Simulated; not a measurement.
The gradient vanishes at this geometry of OH2.

```xyz
3

O      0.0000     0.0000     0.0000
H      0.0000     0.0000     0.9430
H      0.0000     0.0000    -0.9430
```
Charge 0, spin multiplicity 1.

A frequency calculation with PBE/cc-pVDZ, restricted follows. What does it show?

Saddle of order 2, 1580i, 1580i cm⁻¹. Vibrational wavenumbers (cm⁻¹): 1580i, 1580i, 4010, 4392. The lowest imaginary mode moves mainly H2, H3. Stepping along it and relaxing lowers the energy by 32.8 kcal/mol: the bonds are kept, in a shape that is bent, 102° (that point against this one: sorted bond angles differing by up to 78°), and the point group is then C2v (minimum).
